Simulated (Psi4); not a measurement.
# PBE0/def2-TZVP (sweep point 3) run of CH3BO (Borane carbonyl)

What is the vertical singlet–triplet gap of CH3BO (Borane carbonyl) at PBE0/def2-TZVP (sweep point 3)? 

The calculation is run with Psi4 1.11.

**1. The structure to begin with**

CH3BO has 6 atoms, charge 0, and is taken as a singlet. SMILES: `[BH3-]C#[O+]`. Geometry: relaxed at GFN2-xTB.

Bond lengths: B1–C2 1.473 Å, C2–O3 1.142 Å, B1–H4 1.186 Å, B1–H5 1.187 Å, B1–H6 1.188 Å. Angles: B1–C2–O3 178.8°, C2–B1–H4 107.2°, C2–B1–H5 106.3°, C2–B1–H6 105.3°, H4–B1–H5 112.5°, H4–B1–H6 112.5°, H5–B1–H6 112.4°.

**2. A single-point energy at PBE0/def2-TZVP (sweep point 3)**

Input file job.inp:

```
memory 1600 mb

molecule {
  0 1
  B     -0.267820     0.395530    -0.192970
  C      0.482140    -0.749160     0.351570
  O      1.081050    -1.621230     0.782350
  H     -1.421210     0.151210    -0.065180
  H      0.052740     0.493160    -1.331590
  H      0.073090     1.330480     0.455820
  symmetry c1
}

set globals {
  basis def2-TZVP
  reference rks
  puream true
  scf_type pk
  dft_radial_points 99
  dft_spherical_points 590
}

E = energy('pbe0')
print_variables()
```

Started as:

```console
$ psi4 -i job.inp -o job.out -n 1
```

job.out:

```text
Psi4 1.11 release

   => Loading Basis Set <=

    Name: DEF2-TZVP
    Role: ORBITAL
    Keyword: BASIS

         ---------------------------------------------------------
                                   SCF
                              RKS Reference
                        1 Threads,   1525 MiB Core
         ---------------------------------------------------------

  ==> Geometry <==

    Molecular point group: c1
    Full point group: C1

    Geometry (in Angstrom), charge = 0, multiplicity = 1:

       Center              X                  Y                   Z               Mass
    ------------   -----------------  -----------------  -----------------  -----------------
         B           -0.715690240411     1.075475487443    -0.517986225811    11.009305360000
         C            0.034269759589    -0.069214512557     0.026553774189    12.000000000000
         O            0.633179759589    -0.941284512557     0.457333774189    15.994914619570
         H           -1.869080240411     0.831155487443    -0.390196225811     1.007825032230
         H           -0.395130240411     1.173105487443    -1.656606225811     1.007825032230
         H           -0.374780240411     2.010425487443     0.130803774189     1.007825032230

  Running in c1 symmetry.

  Rotational constants: A =      4.29382  B =      0.29950  C =      0.29949 [cm^-1]
  Rotational constants: A = 128725.45411  B =   8978.85498  C =   8978.51304 [MHz]
  Nuclear repulsion =   57.083946016465987

  Charge       = 0
  Multiplicity = 1
  Electrons    = 22
  Nalpha       = 11
  Nbeta        = 11

  ==> Algorithm <==

  SCF Algorithm Type is PK.
  DIIS enabled.
  MOM disabled.
  Fractional occupation disabled.
  Guess Type is SAD.
  Energy threshold   = 1.00e-06
  Density threshold  = 1.00e-06
  Integral threshold = 1.00e-12

  ==> Primary Basis <==

  Basis Set: DEF2-TZVP
    Blend: DEF2-TZVP
    Number of shells: 45
    Number of basis functions: 111
    Number of Cartesian functions: 126
    Spherical Harmonics?: true
    Max angular momentum: 3

  ==> DFT Potential <==

   => LibXC <=

    Version 7.1.2

   => Composite Functional: PBE0 <=

    PBE0 Hyb-GGA Exchange-Correlation Functional

    Deriv               =              1
    GGA                 =           TRUE
    Meta                =          FALSE

    Exchange Hybrid     =           TRUE
    MP2 Hybrid          =          FALSE

   => Exchange Functionals <=

    0.7500   Perdew, Burke & Ernzerhof

   => Exact (HF) Exchange <=

    0.2500               HF

   => Correlation Functionals <=

    1.0000   Perdew, Burke & Ernzerhof

   => LibXC Density Thresholds  <==

    XC_HYB_GGA_XC_PBEH:  1.00E-15

   => Molecular Quadrature <=

    Radial Scheme          =       TREUTLER
    Pruning Scheme         =           NONE
    Nuclear Scheme         =       TREUTLER

    Blocking Scheme        =         OCTREE
    BS radius alpha        =              1
    Pruning alpha          =              1
    Radial Points          =             99
    Spherical Points       =            590
    Total Points           =         336588
    Total Blocks           =           2485
    Max Points             =            256
    Max Functions          =            110
    Weights Tolerance      =       1.00E-15

  ==> Integral Setup <==

  Using in-core PK algorithm.
   Calculation information:
      Number of atoms:                   6
      Number of AO shells:              45
      Number of primitives:             78
      Number of atomic orbitals:       126
      Number of basis functions:       111

      Integral cutoff                 1.00e-12
      Number of threads:                 1

  Performing in-core PK
  Using 38644872 doubles for integral storage.
  We computed 511425 shell quartets total.
  Whereas there are 536130 unique shell quartets.

  ==> DiskJK: Disk-Based J/K Matrices <==

    J tasked:                  Yes
    K tasked:                  Yes
    wK tasked:                  No
    Memory [MiB]:             1029
    Schwarz Cutoff:          1E-12

  Cached 11.1% of DFT collocation blocks in 0.099 [GiB].

  Minimum eigenvalue in the overlap matrix is 4.6816861604E-04.
  Reciprocal condition number of the overlap matrix is 6.5559888402E-05.
    Using symmetric orthogonalization.

  ==> Pre-Iterations <==

  SCF Guess: Superposition of Atomic Densities via on-the-fly atomic UHF (no occupation information).

   -------------------------
    Irrep   Nso     Nmo
   -------------------------
     A        111     111
   -------------------------
    Total     111     111
   -------------------------

  ==> Iterations <==

                        Total Energy        Delta E     RMS |[F,P]|

   @RKS iter SAD:  -139.19462420154917   -1.39195e+02   0.00000e+00
   @RKS iter   1:  -139.67899285594586   -4.84369e-01   5.04670e-03 ADIIS/DIIS
   @RKS iter   2:  -139.74486595515822   -6.58731e-02   3.62673e-03 ADIIS/DIIS
   @RKS iter   3:  -139.84869111802715   -1.03825e-01   7.57292e-04 ADIIS/DIIS
   @RKS iter   4:  -139.85133646251930   -2.64534e-03   3.93697e-04 ADIIS/DIIS
   @RKS iter   5:  -139.85190906039696   -5.72598e-04   1.21741e-04 ADIIS/DIIS
   @RKS iter   6:  -139.85199674091157   -8.76805e-05   1.26392e-05 DIIS
   @RKS iter   7:  -139.85199791419475   -1.17328e-06   1.21438e-06 DIIS
   @RKS iter   8:  -139.85199792189940   -7.70464e-09   2.13380e-07 DIIS
  Energy and wave function converged.

  ==> Post-Iterations <==

   Electrons on quadrature grid:
      Ntotal   =   21.9999999408 ; deviation = -5.924e-08

    Orbital Energies [Eh]
    ---------------------

    Doubly Occupied:

       1A    -19.335892     2A    -10.392351     3A     -6.731507
       4A     -1.214834     5A     -0.688361     6A     -0.584070
       7A     -0.522452     8A     -0.522339     9A     -0.421397
      10A     -0.355133    11A     -0.354767

    Virtual:

      12A     -0.053124    13A     -0.052342    14A      0.035017
      15A      0.097419    16A      0.103203    17A      0.103250
      18A      0.143215    19A      0.181302    20A      0.183007
      21A      0.244561    22A      0.245032    23A      0.263975
      24A      0.274334    25A      0.349427    26A      0.426290
      27A      0.447629    28A      0.447874    29A      0.472449
      30A      0.473586    31A      0.553072    32A      0.555391
      33A      0.585364    34A      0.613848    35A      0.617846
      36A      0.674221    37A      0.795428    38A      0.818453
      39A      0.819809    40A      0.827417    41A      0.874387
      42A      0.962563    43A      0.967954    44A      1.000658
      45A      1.098317    46A      1.100981    47A      1.330886
      48A      1.376319    49A      1.408396    50A      1.409067
      51A      1.546863    52A      1.560156    53A      1.572067
      54A      1.679768    55A      1.682181    56A      1.749144
      57A      1.750465    58A      1.791639    59A      1.805323
      60A      1.835575    61A      1.951456    62A      2.031842
      63A      2.039501    64A      2.108669    65A      2.110329
      66A      2.123147    67A      2.277710    68A      2.323513
      69A      2.327672    70A      2.436063    71A      2.438492
      72A      2.443354    73A      2.456834    74A      2.589111
      75A      2.840234    76A      2.849350    77A      2.891978
      78A      2.898738    79A      2.921602    80A      2.935408
      81A      2.951655    82A      2.958399    83A      2.960298
      84A      3.018279    85A      3.044294    86A      3.046096
      87A      3.291751    88A      3.298499    89A      3.327909
      90A      3.440465    91A      3.443788    92A      3.601780
      93A      4.031914    94A      4.036808    95A      4.061307
      96A      4.653561    97A      5.067396    98A      5.067430
      99A      5.525071   100A      5.526019   101A      6.239298
     102A      6.240020   103A      6.410069   104A      6.411080
     105A      6.588446   106A      6.696999   107A      6.697278
     108A      7.132660   109A     15.212176   110A     23.118344
     111A     43.834832

    Final Occupation by Irrep:
              A
    DOCC [    11 ]
    NA   [    11 ]
    NB   [    11 ]

  @RKS Final Energy:  -139.85199792189940

   => Energetics <=

    Nuclear Repulsion Energy =             57.0839460164659869
    One-Electron Energy =                -301.3488581977627518
    Two-Electron Energy =                 118.7967314417931703
    DFT Exchange-Correlation Energy =     -14.3838171823957843
    Empirical Dispersion Energy =           0.0000000000000000
    VV10 Nonlocal Energy =                  0.0000000000000000
    Total Energy =                       -139.8519979218993967

Computation Completed

Properties will be evaluated at   0.000000,   0.000000,   0.000000 [a0]

Properties computed using the SCF density matrix

 Multipole Moments:

 ------------------------------------------------------------------------------------
     Multipole            Electronic (a.u.)      Nuclear  (a.u.)        Total (a.u.)
 ------------------------------------------------------------------------------------

 L = 1.  Multiply by 2.5417464519 to convert [e a0] to [Debye]
 Dipole X            :          2.0170536           -1.7884090            0.2286446
 Dipole Y            :         -3.0905760            2.7334902           -0.3570858
 Dipole Z            :          1.4669132           -1.3000125            0.1669007
 Magnitude           :                                                    0.4556802

 ------------------------------------------------------------------------------------

	total time  =          9 seconds =       0.15 minutes

  Variable Map:
  ----------------------------------------------------------------------------
  "CURRENT ENERGY"              =>    -139.851997921899
  "CURRENT REFERENCE ENERGY"    =>    -139.851997921899
  "DD SOLVATION ENERGY"         =>       0.000000000000
  "DFT FUNCTIONAL TOTAL ENERGY" =>    -139.851997921899
  "DFT TOTAL ENERGY"            =>    -139.851997921899
  "DFT VV10 ENERGY"             =>       0.000000000000
  "DFT XC ENERGY"               =>     -14.383817182396
  "GRID ELECTRONS ALPHA"        =>      10.999999970380
  "GRID ELECTRONS BETA"         =>      10.999999970380
  "GRID ELECTRONS TOTAL"        =>      21.999999940760
  "NUCLEAR REPULSION ENERGY"    =>      57.083946016466
  "ONE-ELECTRON ENERGY"         =>    -301.348858197763
  "PCM POLARIZATION ENERGY"     =>       0.000000000000
  "PE ENERGY"                   =>       0.000000000000
  "SCF ITERATION ENERGY"        =>    -139.851997921899
  "SCF ITERATIONS"              =>       8.000000000000
  "SCF TOTAL ENERGY"            =>    -139.851997921899
  "TWO-ELECTRON ENERGY"         =>     118.796731441793
  "XC GRID RADIAL POINTS"       =>      99.000000000000
  "XC GRID SPHERICAL POINTS"    =>     590.000000000000
  "XC GRID TOTAL POINTS"        =>  336588.000000000000

  Array Variable Map:
  ----------------------------------------------------------------------------
  "CURRENT DIPOLE"              =>       0.228644579778 ... 0.166900746045 1 by 3
  "SCF DIPOLE"                  =>       0.228644579778 ... 0.166900746045 1 by 3
  "SCF TOTAL ENERGIES"          =>    -139.194624201549 ... -139.851997921899 1 by 9

    Psi4 run time: 0:00:08.66
```

It took 9.6 s on 1 thread of AMD EPYC 9R45 (Zen 5), shared host; peak memory 0.62 GiB.

(Continued in part 2 of 2.)
